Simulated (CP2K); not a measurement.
# NH (imidogen) at U-revPBE-D3(BJ)/TZV2P-MOLOPT-PBE-GTH (core potential)

What is the vertical electron affinity of NH (imidogen) at U-revPBE-D3(BJ)/TZV2P-MOLOPT-PBE-GTH (core potential)? 

The results are computed with CP2K 2026.2.

3 further runs of the same task are left out: 2 that didn't finish, 1 set aside as unsound or not needed.

### Step 1. The molecule

NH: 2 atoms, total charge 0, spin state triplet. As SMILES, `[NH]`. Geometry: the measured bond length.

Bond lengths: N1–H2 1.036 Å.

### Step 2. A single-point energy at U-revPBE-D3(BJ)/TZV2P-MOLOPT-PBE-GTH (core potential)

Contents of calc.inp:

```
&FORCE_EVAL
 METHOD QUICKSTEP
 &DFT
  BASIS_SET_FILE_NAME BASIS_MOLOPT_UZH
  POTENTIAL_FILE_NAME POTENTIAL_UZH
  CHARGE 0
  MULTIPLICITY 3
  LSD T
  &QS
   METHOD GPW
   EPS_DEFAULT 1.0E-10
  &END
  &MGRID
   CUTOFF 400
   REL_CUTOFF 50
   NGRIDS 4
  &END
  &POISSON
   PERIODIC NONE
   POISSON_SOLVER WAVELET
  &END
  &SCF
   SCF_GUESS ATOMIC
   EPS_SCF 1.0E-06
   MAX_SCF 30
   &OT ON
    MINIMIZER DIIS
    PRECONDITIONER FULL_ALL
   &END
   &OUTER_SCF
    EPS_SCF 1.0E-06
    MAX_SCF 10
   &END
  &END
  &XC
   &XC_FUNCTIONAL
    &PBE
     PARAMETRIZATION REVPBE
    &END
   &END
   &VDW_POTENTIAL
    POTENTIAL_TYPE PAIR_POTENTIAL
    &PAIR_POTENTIAL
     TYPE DFTD3(BJ)
     PARAMETER_FILE_NAME dftd3.dat
     REFERENCE_FUNCTIONAL revPBE
     R_CUTOFF 15
    &END
   &END
  &END
  &PRINT
   &MOMENTS
    PERIODIC F
    REFERENCE COM
    MAX_MOMENT 1
   &END
   &MO_CUBES
    NLUMO 5
    NHOMO -1
    WRITE_CUBE F
   &END
   &HIRSHFELD OFF
   &END
  &END
 &END
 &SUBSYS
  &CELL
   ABC [angstrom] 11 11 11
   PERIODIC NONE
  &END
  &COORD
   SCALED T
   N    0.50000000   0.50000000   0.45289955
   H    0.50000000   0.50000000   0.54710045
  &END
  &KIND N
   BASIS_SET TZV2P-MOLOPT-PBE-GTH-q5
   POTENTIAL GTH-PBE-q5
  &END
  &KIND H
   BASIS_SET TZV2P-MOLOPT-PBE-GTH-q1
   POTENTIAL GTH-PBE-q1
  &END
 &END
&END

&GLOBAL
 PROJECT calc
 RUN_TYPE ENERGY
 PRINT_LEVEL MEDIUM
&END
```

Launch:

```sh
$ OMP_NUM_THREADS=1 cp2k.psmp -i calc.inp -o calc.out
```

Output:

```text
CP2K| version string:                                       CP2K version 2026.2
[...]
 GLOBAL| Method name                                                        CP2K
[...]
 GLOBAL| Run type                                                         ENERGY
[...]
 DFT| Spin unrestricted (spin-polarized) Kohn-Sham calculation               UKS
 DFT| Multiplicity                                                             3
[...]
 DFT| Charge                                                                   0
[...]
 FUNCTIONAL| PBE:
[...]
 QS| Method:                                                                 GPW
[...]
 QS| Density cutoff [a.u.]:                                                200.0
[...]
 QS| Relative density cutoff [a.u.]:                                        25.0
[...]
                             - Atoms:                                          2
[...]
                             - Spherical basis functions:                     43
[...]
 Number of electrons:                                                          4
[...]
     1 OT DIIS     0.15E+00    3.6     0.07908585        -9.7867255534 -9.79E+00
[...]
    21 OT DIIS     0.15E+00    3.4     0.00000075       -10.4314081713 -1.40E-10
  *** SCF run converged in    21 steps ***
[...]
  Overlap energy of the core charge distribution:               0.00000004494100
  Self energy of the core charge distribution:                -26.25381449023966
  Core Hamiltonian energy:                                      7.56751854426466
  Hartree energy:                                              11.06673228687951
  Exchange-correlation energy:                                 -2.81126444936308
  Dispersion energy:                                           -0.00058010775240
  Total energy:                                               -10.43140817126997
[...]
                     Mulliken Population Analysis
 #  Atom  Element  Kind  Atomic population (alpha,beta) Net charge  Spin moment
       1     N        1         3.533156     1.563569    -0.096725     1.969587
       2     H        2         0.466844     0.436431     0.096725     0.030413
 # Total charge and spin        4.000000     2.000000     0.000000     2.000000
[...]
  Dipole moment [Debye]
    X=  0.2323872E-05 Y= -0.2699980E-05 Z=  0.1489676E+01  Total=      1.4896759
[...]
 WARNING : did not converge in ot_eigensolver
 number of iterations          299  exceeded maximum
 current gradient / target gradient   5.6908862463806689E-004  /    1.0000000000000001E-005
[...]
 WARNING : did not converge in ot_eigensolver
 number of iterations          299  exceeded maximum
 current gradient / target gradient   5.7549681367479930E-004  /    1.0000000000000001E-005
[...]
 HOMO - LUMO gap [eV] :    4.817310
 ENERGY| Total FORCE_EVAL ( QS ) energy [hartree]            -10.431408171269972
[...]
```

It took 76 s on 1 thread of Arm Neoverse V1, shared host; peak memory 1.2 GiB.

### Step 3. The doublet anion

Contents of molecule.xyz:

```xyz
2

N      0.000000     0.000000     0.000000
H      0.000000     0.000000     1.036210
```

Contents of calc.inp:

```
&GLOBAL
  PROJECT calc
  RUN_TYPE ENERGY
  PRINT_LEVEL MEDIUM
&END GLOBAL

&FORCE_EVAL
  METHOD Quickstep
  &DFT
    BASIS_SET_FILE_NAME BASIS_MOLOPT_UZH
    POTENTIAL_FILE_NAME POTENTIAL_UZH
    CHARGE -1
    MULTIPLICITY 2
    UKS T
    &QS
      METHOD GPW
      EPS_DEFAULT 1.0E-10
    &END QS
    &MGRID
      CUTOFF 400
      REL_CUTOFF 50
      NGRIDS 4
    &END MGRID
    &POISSON
      PERIODIC NONE
      POISSON_SOLVER WAVELET
    &END POISSON
    &SCF
      SCF_GUESS ATOMIC
      EPS_SCF 1.0E-06
      MAX_SCF 40
      &OT ON
        MINIMIZER CG
        PRECONDITIONER FULL_SINGLE_INVERSE
        LINESEARCH 3PNT
      &END OT
      &OUTER_SCF
        EPS_SCF 1.0E-06
        MAX_SCF 10
      &END OUTER_SCF
    &END SCF
    &XC
      &XC_FUNCTIONAL
        &PBE
          PARAMETRIZATION REVPBE
        &END PBE
      &END XC_FUNCTIONAL
      &VDW_POTENTIAL
        POTENTIAL_TYPE PAIR_POTENTIAL
        &PAIR_POTENTIAL
          TYPE DFTD3(BJ)
          PARAMETER_FILE_NAME dftd3.dat
          REFERENCE_FUNCTIONAL revPBE
          R_CUTOFF 15
        &END PAIR_POTENTIAL
      &END VDW_POTENTIAL
    &END XC
    &PRINT
      &MOMENTS
        PERIODIC F
        REFERENCE COM
        MAX_MOMENT 1
      &END MOMENTS
      &MO_CUBES
        NLUMO 5
        NHOMO -1
        WRITE_CUBE F
      &END MO_CUBES
      &HIRSHFELD OFF
      &END HIRSHFELD
    &END PRINT
  &END DFT
  # atoms, cell and kinds
  &SUBSYS
    # box in angstrom
    &CELL
      ABC [angstrom] 11 11 11
      PERIODIC NONE
    &END CELL
    &TOPOLOGY
      COORD_FILE_NAME molecule.xyz
      COORD_FILE_FORMAT XYZ
      &CENTER_COORDINATES
      &END CENTER_COORDINATES
    &END TOPOLOGY
    &KIND N
      BASIS_SET TZV2P-MOLOPT-PBE-GTH-q5
      POTENTIAL GTH-PBE-q5
    &END KIND
    &KIND H
      BASIS_SET TZV2P-MOLOPT-PBE-GTH-q1
      POTENTIAL GTH-PBE-q1
    &END KIND
  &END SUBSYS
&END FORCE_EVAL
```

Launch:

```sh
$ OMP_NUM_THREADS=1 cp2k.psmp -i calc.inp -o calc.out
```

Output:

```text
CP2K| version string:                                       CP2K version 2026.2
[...]
 GLOBAL| Method name                                                        CP2K
[...]
 GLOBAL| Run type                                                         ENERGY
[...]
 DFT| Spin unrestricted (spin-polarized) Kohn-Sham calculation               UKS
 DFT| Multiplicity                                                             2
[...]
 DFT| Charge                                                                  -1
[...]
 FUNCTIONAL| PBE:
[...]
 QS| Method:                                                                 GPW
[...]
 QS| Density cutoff [a.u.]:                                                200.0
[...]
 QS| Relative density cutoff [a.u.]:                                        25.0
[...]
                             - Atoms:                                          2
[...]
                             - Spherical basis functions:                     43
[...]
 Number of electrons:                                                          4
[...]
     1 OT CG       0.64E-01    4.1     0.09372516        -9.5334486836 -9.53E+00
[...]
    14 OT CG       0.36E+00    3.4     0.00000059       -10.4237617730 -1.30E-10
  *** SCF run converged in    14 steps ***
[...]
  Overlap energy of the core charge distribution:               0.00000004494086
  Self energy of the core charge distribution:                -26.25381449023966
  Core Hamiltonian energy:                                      7.74789544030891
  Hartree energy:                                              11.12574583926758
  Exchange-correlation energy:                                 -3.04300849954980
  Dispersion energy:                                           -0.00058010775271
  Total energy:                                               -10.42376177302483
[...]
                     Mulliken Population Analysis
 #  Atom  Element  Kind  Atomic population (alpha,beta) Net charge  Spin moment
       1     N        1         3.473033     2.465911    -0.938945     1.007122
       2     H        2         0.526967     0.534089    -0.061055    -0.007122
 # Total charge and spin        4.000000     3.000000    -1.000000     1.000000
[...]
  Dipole moment [Debye]
    X= -0.8329422E-05 Y=  0.4511178E-05 Z=  0.8278466E+00  Total=      0.8278466
[...]
 HOMO - LUMO gap [eV] :    1.112021
 ENERGY| Total FORCE_EVAL ( QS ) energy [hartree]            -10.423761773024825
[...]
```

Run time: 7.2 min. Hardware: 1 thread of Arm Neoverse V1, shared host; peak memory 1.2 GiB.

### Step 4. Summary of results

Level: U-revPBE-D3(BJ)/TZV2P-MOLOPT-PBE-GTH (core potential).

| quantity | value |
| --- | --- |
| triplet NH: total energy | -10.43141 Eh |
| triplet NH: dipole moment | 1.49 D |
| triplet NH: HOMO energy (highest over α and β) | -7.91 eV |
| triplet NH: LUMO energy (lowest over α and β) | -3.75 eV |
| triplet NH: dispersion energy | -1.52 kJ/mol |
| triplet NH: ⟨S²⟩ | 2.006 |
| doublet anion: total energy | -10.42376 Eh |
| doublet anion: HOMO energy (highest over α and β) | 4.35 eV |
| doublet anion: LUMO energy (lowest over α and β) | 5.46 eV |
| doublet anion: dispersion energy | -1.52 kJ/mol |
| doublet anion: ⟨S²⟩ | 0.753 |
| vertical electron affinity (to the doublet anion) | -0.208 eV |

The anion lies 0.21 eV (4.8 kcal/mol) above the neutral: the electron isn't bound at this level, and such a value depends on the basis. Without diffuse functions anions come out too high. The HOMO (doublet anion) lies at positive energy, 4.35 eV, as semi-local functionals often give for anions; only total energies tell whether the electron is bound.
